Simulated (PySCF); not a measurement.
Gas-phase reaction: 3 O2 + 4 BF3 + B2H6 = 3 BOF + 3 BF3.H2O

Method: PySCF energies plus ideal-gas RRHO corrections (1 bar). † marks an energy on the PBE0/def2-TZVP geometry and frequencies; other levels use their own. MP2 freezes the core. 6-31G* has spherical d functions here. Open shells (unrestricted): O2 (multiplicity 3); the rest are closed-shell singlets. B3LYP is the form with VWN-RPA correlation. Adducts (BF3.H2O) have no counterpoise correction, and HF, PBE, BLYP, B3LYP and PBE0 lack dispersion. BF3.H2O: computed as isolated molecules; such fragments, hydroxides, amides, oligomers or adducts are transient or little studied in the gas. MP2 isn't extrapolated to the basis-set limit.

LDA/def2-TZVP† gives ΔH°(298 K) = -1462 kJ.

Problem. What do MP2/def2-SVP†, B3LYP/6-31G*, PBE/def2-TZVP† give?

Solution. MP2/def2-SVP†: -1479 kJ; B3LYP/6-31G*: -1228 kJ; PBE/def2-TZVP†: -1280 kJ. For scale, ΔH°(298 K) is -1462 kJ at this level, -1402 kJ at ωB97M-V/def2-TZVP†, and runs from -2214 to -1168 kJ over the 19 levels computed.
